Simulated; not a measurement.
**Hydrogen abstraction**

Start structure (CH6ClSi, doublet), relaxed at PBE0-D4/def2-TZVP:

| atom | x (Å) | y (Å) | z (Å) |
| --- | --- | --- | --- |
| H1 | -0.4587 | -1.1985 | 0.7987 |
| C2 | -1.3471 | -1.4076 | 0.2059 |
| Cl3 | -1.4478 | -0.2012 | -1.0911 |
| Si4 | 1.5454 | 1.3772 | 0.0425 |
| H5 | -2.2407 | -1.3301 | 0.8205 |
| H6 | -1.2804 | -2.3951 | -0.2443 |
| H7 | 1.9003 | 0.8833 | -1.3118 |
| H8 | 2.7639 | 1.7819 | 0.7955 |
| H9 | 0.5649 | 2.4902 | -0.0157 |

The step: CH₃Cl ([CH3][Cl]) + SiH₃ → CH₂Cl ([CH2][Cl]) + SiH₄; bonds formed: H1–Si4; bonds broken: H1–C2. Basis: def2-TZVPP and def2-QZVPP; cores frozen in the correlated methods; orbitals are unrestricted. Extrapolation: Hartree–Fock as exp(−7.88 √X), correlation as X^−2.97. Energies below are by CCSD(T) at an estimated basis limit (MP2 extrapolated from triple and quadruple zeta, plus CCSD(T) − MP2 in triple zeta).

Task: What are the electronic barrier and the energy of the step, from the start structure to the end structure? (To be estimated.)

Result: The calculation gives: Barrier 22.30 kcal/mol; step energy 10.65 kcal/mol (uphill); reverse barrier, their difference, 11.66 kcal/mol. Barrier and step energy count from the start structure, the reverse barrier from the end structure.

The saddle point: One imaginary mode of 1074i cm⁻¹.
| pair | start (Å) | saddle (Å) | end (Å) |
| --- | --- | --- | --- |
| H1–Si4 | 3.35 | 1.63 | 1.48 |
| H1–C2 | 1.09 | 1.56 | 3.25 |

Zero-point energy (harmonic, PBE0-D4): ZPE is 37.66 kcal/mol at the start and 33.97 kcal/mol at the saddle, so the barrier goes from 22.30 to 18.63 kcal/mol.

The T1 diagnostic stays at or below 0.016. ⟨S²⟩ of the unrestricted Hartree–Fock references: 0.75 to 0.78 (a pure state has 0.75). The end structure is not quite a true minimum (one mode of 26i cm⁻¹).

Radical steps of this kind take place in plasma deposition and etching.

Labels in which every atom is bracketed show which atoms are joined, not bond orders.

For scale, one of the runs: CCSD(T)/def2-TZVPP, 199 basis functions, launched by `dft run in.yaml --threads 4 --pin off --events-out ev --progress --plain --max-ram 9574MiB`. Time: 120 s of wall clock on 4 CPU threads of an Arm Neoverse V1; the host was shared. Peak host memory: 5.7 GiB.
